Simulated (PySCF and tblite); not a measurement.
Results of a calculation; reference values are marked as such.
System: trimethylhydrazine, C3H10N2, numbered as in [CH3:1][NH:2][N:3]([CH3:4])[CH3:5].

Motion: pyramidal inversion at N3. GFN2-xTB gives an electronic barrier of 6.2 kcal/mol and a reaction energy of 0.6 kcal/mol.

PBE0/pcSseg-1 + D3(BJ) on PBE0-D3(BJ)/def2-SVP geometries gives 7.2 kcal/mol and k(298 K) = 2.1×10⁸ s⁻¹.

(1) What does PBE0/pcSseg-1 + D3(BJ), IEF-PCM chloroform give on PBE0-D3(BJ)/def2-SVP geometries?

Programs: tblite and PySCF.

## Answers

(1) A barrier of 8.1 kcal/mol, 0.9 above the first DFT barrier (from unrounded values), a reaction energy of 2.1 kcal/mol and, with GFN2-xTB thermal terms, ΔG‡(298 K) = 7.0 kcal/mol and k = 4.7×10⁷ s⁻¹ (1 equivalent path).

The run behind this (15 atoms in its input) took 4.4 min (wall time) on one thread of Arm Neoverse V2, with a peak memory of 0.69 GiB. The host was shared, so the time is rough.
